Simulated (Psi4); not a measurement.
# B2PLYP/6-31G(d) (density fitting for correlation, spherical functions) run of C2HCl2F (SMILES FC=C(Cl)Cl)

Aim: the vertical singlet–triplet gap of C2HCl2F at B2PLYP/6-31G* (density fitting for correlation, spherical functions), from 2 runs. 

The results are computed with Psi4 1.11.

## 1. The molecule

C2HCl2F has 6 atoms, charge 0, and is taken as a singlet. SMILES: `FC=C(Cl)Cl`. Geometry: relaxed at PBE0-D4/def2-TZVP.

Bond lengths: F1–C2 1.325 Å, C2–C3 1.326 Å, C3–Cl4 1.703 Å, C3–Cl5 1.711 Å, C2–H6 1.082 Å. Angles: F1–C2–C3 121.8°, C2–C3–Cl4 122.7°, C2–C3–Cl5 120.2°, Cl4–C3–Cl5 117.2°, F1–C2–H6 114.8°, C3–C2–H6 123.4°.

## 2. A single-point energy at B2PLYP/6-31G(d) (density fitting for correlation, spherical functions)

The input, calc.in:

```
memory 2200 MB

molecule {
  F
  C 1 r2
  C 2 r3 1 a3
  Cl 3 r4 2 a4 1 d4
  Cl 3 r5 2 a5 1 d5
  H 2 r6 1 a6 3 d6

  r2 = 1.325206
  r3 = 1.326354
  a3 = 121.79508
  r4 = 1.703412
  a4 = 122.69012
  d4 = 0.00382
  r5 = 1.710818
  a5 = 120.15842
  d5 = -179.99565
  r6 = 1.081868
  a6 = 114.77961
  d6 = -179.99981
  units angstrom
  symmetry c1
}

set globals {
  basis                6-31G*
  puream               true
  e_convergence        1e-09
  d_convergence        1e-08
  scf_type             pk
  dft_radial_points    99
  dft_spherical_points 590
  num_frozen_docc      13
}

energy('b2plyp')
print_variables()
```

Run with:

```console
$ psi4 -i calc.in -o calc.out -n 1
```

calc.out:

```text
[...]
  Running in c1 symmetry.
[...]
  Nuclear repulsion =  265.257517914715777
[...]
  Multiplicity = 1
[...]
  Nalpha       = 28
  Nbeta        = 28
[...]
    Number of basis functions: 80
[...]
   @RKS iter   1: -1096.24903705494603   -9.26843e-02   3.25452e-03 ADIIS/DIIS
[...]
   @RKS iter  11: -1096.28336226899478   -9.09495e-12   9.83998e-09 DIIS
[...]
    Orbital Energies [Eh]
    ---------------------
    Doubly Occupied:
       1A   -102.936331     2A   -102.933770     3A    -25.400538
       4A    -10.747457     5A    -10.740575     6A     -9.946880
       7A     -9.944117     8A     -7.587727     9A     -7.585002
      10A     -7.579985    11A     -7.579854    12A     -7.577214
      13A     -7.577093    14A     -1.418045    15A     -1.061932
      16A     -0.968161    17A     -0.873113    18A     -0.699455
      19A     -0.637552    20A     -0.601043    21A     -0.580652
      22A     -0.521023    23A     -0.487078    24A     -0.479344
      25A     -0.414167    26A     -0.401162    27A     -0.384753
      28A     -0.304610
[...]
  @RKS Final Energy: -1096.28336226899478
   => Energetics <=
    Nuclear Repulsion Energy =            265.2575179147157769
    One-Electron Energy =               -2040.4770871811560937
    Two-Electron Energy =                 716.2531872642207418
    DFT Exchange-Correlation Energy =     -37.3169802667750261
    Empirical Dispersion Energy =           0.0000000000000000
    VV10 Nonlocal Energy =                  0.0000000000000000
    Total Energy =                      -1096.2833622689947788
[...]
 Multipole Moments:
 ------------------------------------------------------------------------------------
     Multipole            Electronic (a.u.)      Nuclear  (a.u.)        Total (a.u.)
 ------------------------------------------------------------------------------------
 L = 1.  Multiply by 2.5417464519 to convert [e a0] to [Debye]
 Dipole X            :          0.0000030            0.0000028            0.0000058
 Dipole Y            :         -1.5242647            2.0353226            0.5110579
 Dipole Z            :         -0.4027633            0.5768738            0.1741105
 Magnitude           :                                                    0.5399025
[...]
```

Run time: 8.7 s. Hardware: 1 thread of Intel Xeon Platinum 8488C (Sapphire Rapids), shared host; peak memory 0.91 GiB.

## 3. The triplet

The input, run.py:

```python
import psi4

psi4.set_memory(2200000000)
psi4.set_num_threads(1)
psi4.set_output_file('run.log', False)

molecule = psi4.geometry("""
0 3
F
C 1 1.325206
C 2 1.326354 1 121.79508
Cl 3 1.703412 2 122.69012 1 0.00382
Cl 3 1.710818 2 120.15842 1 -179.99565
H 2 1.081868 1 114.77961 3 -179.99981
symmetry c1
no_reorient
no_com
""")

options = {'basis': '6-31G*', 'reference': 'uks', 'puream': True, 'e_convergence': 1e-09, 'd_convergence': 1e-08, 'scf_type': 'pk', 'dft_radial_points': 99, 'dft_spherical_points': 590, 'num_frozen_docc': 13, 'maxiter': 100}
psi4.set_options(options)

e_tot, wfn = psi4.energy("B2PLYP", return_wfn=True)
print(f'B2PLYP energy: {e_tot:.10f} Eh')
for k, v in sorted(psi4.core.scalar_variables().items()):
    print(f'{k:45s} {v:18.10f}')
```

Run with:

```console
$ python run.py
```

run.log:

```text
[...]
  Running in c1 symmetry.
[...]
  Nuclear repulsion =  265.257517914715777
[...]
  Multiplicity = 3
[...]
  Nalpha       = 29
  Nbeta        = 27
[...]
    Number of basis functions: 80
[...]
   @UKS iter   1: -1096.08881815142581    6.75346e-02   3.36995e-03 ADIIS/DIIS
[...]
   @UKS iter  14: -1096.14164857462902   -3.86535e-12   6.60515e-09 DIIS
[...]
   @S^2 Observed:                2.013574440E+00
[...]
    Orbital Energies [Eh]
    ---------------------
    Alpha Occupied:
       1A   -102.947549     2A   -102.942289     3A    -25.398094
       4A    -10.738706     5A    -10.712575     6A     -9.956720
       7A     -9.951504     8A     -7.596344     9A     -7.591957
      10A     -7.591209    11A     -7.589641    12A     -7.586803
      13A     -7.584348    14A     -1.416157    15A     -1.077193
      16A     -0.974944    17A     -0.895262    18A     -0.705226
      19A     -0.634079    20A     -0.608144    21A     -0.607284
      22A     -0.525660    23A     -0.519674    24A     -0.482979
      25A     -0.420795    26A     -0.416873    27A     -0.390179
      28A     -0.365274    29A     -0.172231
    Alpha Virtual:
[...]
  @UKS Final Energy: -1096.14164857462902
   => Energetics <=
    Nuclear Repulsion Energy =            265.2575179147157769
    One-Electron Energy =               -2040.2424045295456381
    Two-Electron Energy =                 716.1835772538345282
    DFT Exchange-Correlation Energy =     -37.3403392136335412
    Empirical Dispersion Energy =           0.0000000000000000
    VV10 Nonlocal Energy =                  0.0000000000000000
    Total Energy =                      -1096.1416485746290164
[...]
 Multipole Moments:
 ------------------------------------------------------------------------------------
     Multipole            Electronic (a.u.)      Nuclear  (a.u.)        Total (a.u.)
 ------------------------------------------------------------------------------------
 L = 1.  Multiply by 2.5417464519 to convert [e a0] to [Debye]
 Dipole X            :         -0.0000161            0.0000028           -0.0000133
 Dipole Y            :         -1.7446259            2.0353226            0.2906967
 Dipole Z            :         -0.2949573            0.5768738            0.2819165
 Magnitude           :                                                    0.4049463
[...]
```

The script printed:

```text
B2PLYP energy: -1096.3533272516 Eh
B2PLYP DOUBLE-HYBRID CORRECTION ENERGY             -0.2116786770
B2PLYP TOTAL ENERGY                             -1096.3533272516
CURRENT ENERGY                                  -1096.3533272516
CURRENT REFERENCE ENERGY                        -1096.1416485746
DD SOLVATION ENERGY                                 0.0000000000
DFT FUNCTIONAL TOTAL ENERGY                     -1096.1416485746
DFT TOTAL ENERGY                                -1096.3533272516
DFT VV10 ENERGY                                     0.0000000000
DFT XC ENERGY                                     -37.3403392136
DOUBLE-HYBRID CORRECTION ENERGY                    -0.2116786770
GRID ELECTRONS ALPHA                               29.0000000206
GRID ELECTRONS BETA                                27.0000000150
GRID ELECTRONS TOTAL                               56.0000000356
NUCLEAR REPULSION ENERGY                          265.2575179147
ONE-ELECTRON ENERGY                             -2040.2424045295
PCM POLARIZATION ENERGY                             0.0000000000
PE ENERGY                                           0.0000000000
SCF ITERATION ENERGY                            -1096.1416485746
SCF ITERATIONS                                     14.0000000000
SCF TOTAL ENERGY                                -1096.1416485746
TWO-ELECTRON ENERGY                               716.1835772538
XC GRID RADIAL POINTS                              99.0000000000
XC GRID SPHERICAL POINTS                          590.0000000000
XC GRID TOTAL POINTS                           324553.0000000000
```

It took 15 s on 1 thread of Intel Xeon Platinum 8488C (Sapphire Rapids), shared host; peak memory 0.91 GiB.

## 4. Outcome

Level: B2PLYP/6-31G* (density fitting for correlation, spherical functions), 13 core orbitals frozen.

| quantity | value |
| --- | --- |
| singlet: total energy | -1096.50762 Eh |
| singlet: HOMO energy (SCF part's orbitals) | -8.29 eV |
| singlet: LUMO energy (SCF part's orbitals) | 1.44 eV |
| singlet: HOMO–LUMO gap (SCF part's orbitals) | 9.73 eV |
| triplet: total energy | -1096.35333 Eh |
| triplet: HOMO energy (SCF part's orbitals) (highest over α and β) | -4.69 eV |
| triplet: LUMO energy (SCF part's orbitals) (lowest over α and β) | -2.47 eV |
| triplet: ⟨S²⟩ | 2.014 |
| vertical energy of the triplet above the singlet | 4.198 eV |

**Reading.** At this shape the triplet lies 4.20 eV (405 kJ/mol) above the singlet.
